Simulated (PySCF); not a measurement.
# 4-methyl-1,2,4-pentatriene (C6H8): a tour of settings, part 2 of 2

PySCF 2.14.0. Atoms count from 0. The steps go on from the part before.

## Step 5: Indirect couplings: PBE0/def2-SVPD in methanol

The job: settings as JSON, then the geometry in Å.

```
{"job": {"kind": "j", "xc": "PBE0", "basis": "def2-SVPD", "solvent": "methanol", "scf": {"aux": "def2-universal-jkfit", "damp": 0.2}}, "charge": 0, "multiplicity": 1}
C      1.441195     2.223974     0.509250
C      0.942410     1.264621    -0.199197
C      0.438163     0.292632    -0.908780
C     -0.433209    -0.748902    -0.376884
C     -0.909009    -1.709187    -1.166108
C     -0.755555    -0.675186     1.085008
H      0.931266     3.167018     0.632965
H      2.395710     2.130431     1.004258
H      0.669077     0.234623    -1.965496
H     -1.554247    -2.483842    -0.788563
H     -0.672909    -1.754038    -2.216081
H     -1.400476    -1.497668     1.383633
H      0.161217    -0.711655     1.672576
H     -1.254310     0.266705     1.311253
```

With the program's defaults for keys left out, this is: PBE0/def2-SVPD indirect spin-spin coupling, non-relativistic, IEF-PCM methanol.

Standard output:

```text
damping 0.20 in the first 6 cycles
final grid: 110224 points
cycle   1  E = -232.8944541821  dE =  6.780e-01  |g| = 3.453e-01  |ddm| = 9.525e+00
cycle   2  E = -232.9185959722  dE = -2.414e-02  |g| = 1.990e-01  |ddm| = 1.658e+00
cycle   3  E = -232.9242381376  dE = -5.642e-03  |g| = 1.374e-01  |ddm| = 6.958e-01
cycle   4  E = -232.9253068672  dE = -1.069e-03  |g| = 1.216e-01  |ddm| = 4.735e-01
cycle   5  E = -232.9247955966  dE =  5.113e-04  |g| = 1.291e-01  |ddm| = 4.144e-01
cycle   6  E = -232.9166196882  dE =  8.176e-03  |g| = 2.178e-01  |ddm| = 5.568e-01
cycle   7  E = -232.8927611075  dE =  2.386e-02  |g| = 3.696e-01  |ddm| = 9.735e-01
cycle   8  E = -232.9291757032  dE = -3.641e-02  |g| = 1.086e-02  |ddm| = 6.362e-01
cycle   9  E = -232.9292041089  dE = -2.841e-05  |g| = 3.786e-03  |ddm| = 3.128e-02
cycle  10  E = -232.9292075092  dE = -3.400e-06  |g| = 1.598e-03  |ddm| = 1.091e-02
cycle  11  E = -232.9292081656  dE = -6.564e-07  |g| = 2.169e-04  |ddm| = 3.508e-03
cycle  12  E = -232.9292081768  dE = -1.122e-08  |g| = 6.458e-05  |ddm| = 4.380e-04
cycle  13  E = -232.9292081779  dE = -1.107e-09  |g| = 2.050e-05  |ddm| = 1.704e-04
cycle  14  E = -232.9292081781  dE = -1.059e-10  |g| = 7.926e-06  |ddm| = 6.937e-05
converged SCF energy = -232.9292081781

Indirect spin-spin couplings (Hz)
  i      j    bonds     total        FC       PSO       DSO        SD
  0 C    1 C    1    240.743   247.521    -6.922     0.144         -
  0 C    2 C    2      8.996     9.655    -0.514    -0.144         -
  0 C    3 C    3     13.274    13.345    -0.017    -0.054         -
  0 C    4 C    4     -4.063    -4.103     0.113    -0.072         -
  0 C    5 C    4     -0.506    -0.510     0.019    -0.014         -
  0 C    6 H    1    214.296   213.193     0.497     0.606         -
  0 C    7 H    1    214.208   213.104     0.498     0.606         -
  0 C    8 H    3     14.080    14.225     0.302    -0.447         -
  0 C    9 H    5      2.062     2.109     0.213    -0.260         -
  0 C   10 H    5      1.525     1.591     0.171    -0.237         -
  0 C   12 H    5      1.250     1.215    -0.031     0.066         -
  0 C   13 H    5      1.257     1.224    -0.027     0.060         -
  1 C    2 C    1    236.901   243.559    -6.861     0.203         -
  1 C    3 C    2    -14.009   -14.262     0.256    -0.003         -
  1 C    4 C    3     17.986    17.471     0.600    -0.086         -
  1 C    5 C    3      4.551     4.587    -0.069     0.033         -
  1 C    6 H    2    -17.391   -15.723    -1.138    -0.530         -
  1 C    7 H    2    -17.384   -15.716    -1.139    -0.529         -
  1 C    8 H    2    -14.649   -13.122    -1.128    -0.399         -
  1 C    9 H    4     -1.297    -1.281     0.327    -0.343         -
  1 C   10 H    4     -2.557    -2.581     0.283    -0.259         -
  1 C   11 H    4      0.274     0.383     0.209    -0.318         -
  1 C   12 H    4     -1.795    -1.891    -0.137     0.233         -
  1 C   13 H    4     -1.835    -1.927    -0.133     0.224         -
  2 C    3 C    1    132.241   134.206    -2.231     0.266         -
  2 C    4 C    2     -3.856    -3.824    -0.007    -0.025         -
  2 C    5 C    2      3.316     3.483    -0.164    -0.003         -
  2 C    6 H    3     16.487    16.620     0.282    -0.415         -
  2 C    7 H    3     16.498    16.631     0.281    -0.413         -
  2 C    8 H    1    205.332   203.990     0.393     0.948         -
  2 C    9 H    3     16.794    17.012     0.257    -0.475         -
  2 C   10 H    3     10.862    10.943    -0.149     0.068         -
  2 C   11 H    3     10.157    10.329     0.268    -0.440         -
  2 C   12 H    3      3.931     4.031    -0.093    -0.007         -
  2 C   13 H    3      3.871     3.970    -0.087    -0.012         -
  3 C    4 C    1    183.734   191.812    -8.263     0.186         -
  3 C    5 C    1     95.737    96.563    -1.049     0.224         -
  3 C    6 H    4    -10.547   -10.471     0.120    -0.196         -
  3 C    7 H    4    -10.561   -10.485     0.120    -0.196         -
  3 C    8 H    2     -8.062    -7.489    -0.385    -0.188         -
  3 C    9 H    2     -8.162    -6.368    -1.365    -0.430         -
  3 C   10 H    2     -9.189    -7.373    -1.377    -0.439         -
  3 C   11 H    2     -7.176    -6.824    -0.236    -0.116         -
  3 C   12 H    2    -13.928   -13.902     0.026    -0.051         -
  3 C   13 H    2    -13.992   -13.970     0.030    -0.051         -
  4 C    5 C    2      0.442     0.737    -0.246    -0.049         -
  4 C    6 H    5      7.070     7.139     0.166    -0.235         -
  4 C    7 H    5      7.085     7.154     0.166    -0.235         -
  4 C    8 H    3      6.873     7.119    -0.247     0.001         -
  4 C    9 H    1    196.674   195.785     0.239     0.651         -
  4 C   10 H    1    198.697   197.793     0.248     0.657         -
  4 C   11 H    3      6.033     6.303    -0.279     0.009         -
  4 C   12 H    3      9.525     9.743     0.188    -0.406         -
  4 C   13 H    3      9.533     9.750     0.184    -0.401         -
  5 C    6 H    5      0.857     0.886     0.077    -0.106         -
  5 C    7 H    5      0.858     0.888     0.076    -0.106         -
  5 C    8 H    3      5.768     5.957     0.291    -0.479         -
  5 C    9 H    3      8.008     8.115    -0.077    -0.030         -
  5 C   10 H    3     12.107    12.346     0.275    -0.515         -
  5 C   11 H    1    160.534   158.879     0.970     0.684         -
  5 C   12 H    1    157.737   156.048     0.973     0.716         -
  5 C   13 H    1    157.640   155.951     0.975     0.715         -
  6 H    7 H    2    -18.236   -17.516     2.867    -3.587         -
  6 H    8 H    4     -8.489    -8.077     0.988    -1.400         -
  6 H    9 H    6     -2.888    -2.645     0.621    -0.864         -
  6 H   10 H    6     -2.589    -2.364     0.566    -0.791         -
  6 H   11 H    6     -0.421    -0.171     0.692    -0.941         -
  6 H   12 H    6     -1.547    -1.411     0.336    -0.473         -
  6 H   13 H    6     -1.325    -1.400    -0.239     0.314         -
  7 H    8 H    4     -8.491    -8.081     0.985    -1.395         -
  7 H    9 H    6     -2.893    -2.649     0.621    -0.864         -
  7 H   10 H    6     -2.594    -2.369     0.565    -0.790         -
  7 H   11 H    6     -0.420    -0.172     0.689    -0.937         -
  7 H   12 H    6     -1.298    -1.376    -0.249     0.327         -
  7 H   13 H    6     -1.580    -1.440     0.347    -0.487         -
  8 H    9 H    4     -1.205    -0.635     1.150    -1.719         -
  8 H   10 H    4     -0.413    -0.858    -1.072     1.517         -
  8 H   11 H    4      0.679     1.204     1.310    -1.835         -
  8 H   12 H    4     -1.177    -0.681     1.141    -1.637         -
  8 H   13 H    4     -1.202    -0.707     1.141    -1.636         -
  9 H   10 H    2     -5.245    -4.528     2.717    -3.435         -
  9 H   12 H    4     -2.683    -2.333     0.871    -1.221         -
  9 H   13 H    4     -2.736    -2.392     0.855    -1.198         -
 10 H   11 H    4     -0.333     0.251     1.150    -1.734         -
 10 H   12 H    4     -2.686    -2.153     1.220    -1.753         -
 10 H   13 H    4     -2.760    -2.229     1.217    -1.749         -
 11 H   12 H    2    -13.813   -13.323     2.088    -2.579         -
 11 H   13 H    2    -13.862   -13.372     2.089    -2.580         -
 12 H   13 H    2    -16.804   -16.418     1.965    -2.352         -
```

Run time: 29 s. Hardware: 1 thread of Intel Xeon at 2.60GHz, shared host; peak memory 0.91 GiB.

This basis has no tight s functions, so the Fermi-contact terms are rough.

Beyond four bonds or across contacts, the largest of 1 Hz or more: C4–H7 7.1 Hz, C4–H6 7.1 Hz, H7–H9 -2.9 Hz, H6–H9 -2.9 Hz.

Couplings of 1 Hz or more over one to four bonds, nine at most for each number, with means over like pairs (isotopes 13C, 1H):

```tsv
pair	bonds	J (Hz)	Fermi contact (Hz)	dihedral (°)
C0–C1	1	240.7	247.5	–
C1–C2	1	236.9	243.6	–
C0–H6	1	214.3	213.1	–
C2–H8	1	205.3	204.0	–
C4–H10	1	198.7	197.8	–
C4–H9	1	196.7	195.8	–
C3–C4	1	183.7	191.8	–
C5–H11	1	158.6	157.0	–
C2–C3	1	132.2	134.2	–
H6–H7	2	-18.2	-17.5	–
C1–H6	2	-17.4	-15.7	–
H11–H12	2	-14.8	-14.4	–
C1–H8	2	-14.6	-13.1	–
C1–C3	2	-14.0	-14.3	–
C3–H11	2	-11.7	-11.6	–
C3–H10	2	-9.2	-7.4	–
C0–C2	2	9.0	9.7	–
C3–H9	2	-8.2	-6.4	–
C1–C4	3	18.0	17.5	180
C2–H9	3	16.8	17.0	-180
C2–H6	3	16.5	16.6	–
C0–H8	3	14.1	14.2	–
C0–C3	3	13.3	13.3	–
C5–H10	3	12.1	12.3	180
C2–H10	3	10.9	10.9	0
C4–H11	3	8.4	8.6	–
C5–H9	3	8.0	8.1	0
C3–H6	4	-10.6	-10.5	–
H6–H8	4	-8.5	-8.1	–
C0–C4	4	-4.1	-4.1	–
C1–H10	4	-2.6	-2.6	–
H10–H11	4	-1.9	-1.4	–
H9–H12	4	-1.8	-1.6	–
C1–H9	4	-1.3	-1.3	–
H8–H9	4	-1.2	-0.6	–
C1–H11	4	-1.1	-1.1	–
```

Means hide unlike values in this fixed geometry: C3–H11 from -14.0 to -7.2 Hz. They hold only if the pairs exchange fast.

The spin-dipole term was not solved, so all couplings lack that part.

## Step 6: Excited states and response: BP86/6-311G**

Same as in step 5 but for these lines:

```diff
@@ -1,2 +1,2 @@
-{"job": {"kind": "j", "xc": "PBE0", "basis": "def2-SVPD", "solvent": "methanol", "scf": {"aux": "def2-universal-jkfit", "damp": 0.2}}, "charge": 0, "multiplicity": 1}
+{"job": {"kind": "uv", "xc": "BP86", "basis": "6-311G**", "nstates": 1, "ntriplets": 5, "tda": false}, "charge": 0, "multiplicity": 1}
 C      1.441195     2.223974     0.509250
```

With the program's defaults for keys left out, this is: TDDFT BP86/6-311G**, vertical, gas phase, core orbitals frozen in the response.

Standard output:

```text
coarse grid: 11480 points
cycle   1  E = -233.3426404750  dE =  5.652e-01  |g| = 5.777e-01  |ddm| = 3.091e+00
cycle   2  E = -233.2696908472  dE =  7.295e-02  |g| = 7.704e-01  |ddm| = 1.115e+00
cycle   3  E = -233.4303702150  dE = -1.607e-01  |g| = 1.385e-01  |ddm| = 7.509e-01
cycle   4  E = -233.4349983051  dE = -4.628e-03  |g| = 7.027e-02  |ddm| = 1.910e-01
cycle   5  E = -233.4363237024  dE = -1.325e-03  |g| = 2.274e-02  |ddm| = 7.177e-02
cycle   6  E = -233.4364397557  dE = -1.161e-04  |g| = 7.199e-03  |ddm| = 1.945e-02
cycle   7  E = -233.4364507833  dE = -1.103e-05  |g| = 3.050e-03  |ddm| = 7.180e-03
cycle   8  E = -233.4364534387  dE = -2.655e-06  |g| = 3.142e-04  |ddm| = 2.786e-03
final grid: 110224 points
cycle   9  E = -233.4277174700  dE = -4.411e-05  |g| = 5.414e-03  |ddm| = 6.040e-02
cycle  10  E = -233.4277098991  dE =  7.571e-06  |g| = 7.438e-03  |ddm| = 1.027e-02
cycle  11  E = -233.4277246840  dE = -1.478e-05  |g| = 9.780e-04  |ddm| = 6.288e-03
cycle  12  E = -233.4277249717  dE = -2.878e-07  |g| = 3.869e-04  |ddm| = 1.052e-03
cycle  13  E = -233.4277250091  dE = -3.732e-08  |g| = 1.201e-04  |ddm| = 3.497e-04
cycle  14  E = -233.4277249865  dE =  2.256e-08  |g| = 3.959e-05  |ddm| = 1.335e-04
cycle  15  E = -233.4277249868  dE = -2.743e-10  |g| = 2.412e-05  |ddm| = 5.285e-05
converged SCF energy = -233.4277249868

Static polarisability (au): isotropic 73.290, principal 39.694 56.411 123.766

Singlet excitations
state   eV       nm        f      main configurations
  1   4.9420    250.9   0.00000   H->L+1 0.95

Triplet excitations (Tamm-Dancoff, eV): 3.4090 4.6669 4.8983 5.0245 5.2940
```

It took 24 s on 1 thread of Intel Xeon at 2.60GHz, shared host; peak memory 0.62 GiB.

The orbitals next to the gap, with their largest atomic shares:

```tsv
orbital	eV	atoms
HOMO−3	-8.69	C5 23 %, C4 19 %, C3 19 %
HOMO−2	-7.52	C2 33 %, C3 20 %, C4 12 %
HOMO−1	-6.68	C0 49 %, C1 33 %, C2 5 %
HOMO	-5.63	C4 36 %, C1 23 %, C2 15 %
LUMO	-1.50	C4 30 %, C1 26 %, C3 16 %
LUMO+1	-0.73	C0 39 %, C1 38 %, H8 7 %
LUMO+2	0.86	C3 26 %, C2 23 %, C4 12 %
```

Ground-state properties from the same run:

```tsv
property	computed
dipole moment (D)	0.44
polarisability (Å³)	10.86
HOMO–LUMO gap (eV)	4.13
−ε(HOMO) (eV)	5.63
```

## Step 7: Side by side: NMR shifts

Isotropic shieldings (ppm) of some atoms, chosen among heavy atoms and hydrogens apart, means over like atoms, with basis size and wall time:

```tsv
run	C1	C3	C4	C2	C0	H8	H6	functions	time
PBE0/6-31G in methanol	-3.3	65.3	88.7	108.4	126.0	26.79	27.67	70	6 s
OPBE/pcSseg-1	-23.7	49.3	73.7	89.5	109.7	25.48	26.42	142	24 s
BHandHLYP/pcSseg-1	-43.1	38.1	66.2	83.7	104.2	25.76	26.71	142	14 s
```

## Step 8: Results

This closing draws on all 2 parts.

| quantity | value |
| --- | --- |
| shieldings of C, H (PBE0/6-31G, methanol) | C1 -3.3, C3 65.3, C4 88.7, C2 108.4, C0 126.0, C5 179.4, H8 26.8, H10 27.6 ppm and more |
| largest coupling of the table (PBE0/def2-SVPD) | 1J(C,C) C0–C1, 240.7 Hz |
| lowest singlet (BP86/6-311G**) | 4.94 eV (251 nm), f = 0.000 |
| lowest triplet | 3.41 eV |
| range of the shielding of C1 | -43.1 to -3.3 ppm |

In words: Single values in the summary come from the first sound run of each kind (PBE0/6-31G; PBE0/def2-SVPD; BP86/6-311G**), which need not be the best level. At PBE0/6-31G: The largest span, 219 ppm, is at C3, where the paramagnetic term is -185 ppm. Of the pairs tabulated at PBE0/def2-SVPD, C0–C1 couples most strongly (240.7 Hz; Fermi contact 247.5 Hz). Couplings across rotatable bonds belong to this one conformer; where others are populated, the observed values are averages. The lowest singlet, at 4.94 eV, is HOMO→LUMO+1 0.95 and is dark. The lowest triplet lies 1.53 eV below the lowest singlet (triplets in Tamm-Dancoff, singlets in full TDDFT). Across the 3 runs the shielding of C1 moves most, between -43.1 (BHandHLYP/pcSseg-1) and -3.3 ppm (PBE0/6-31G in methanol). Couplings from bases without tight functions are rough.
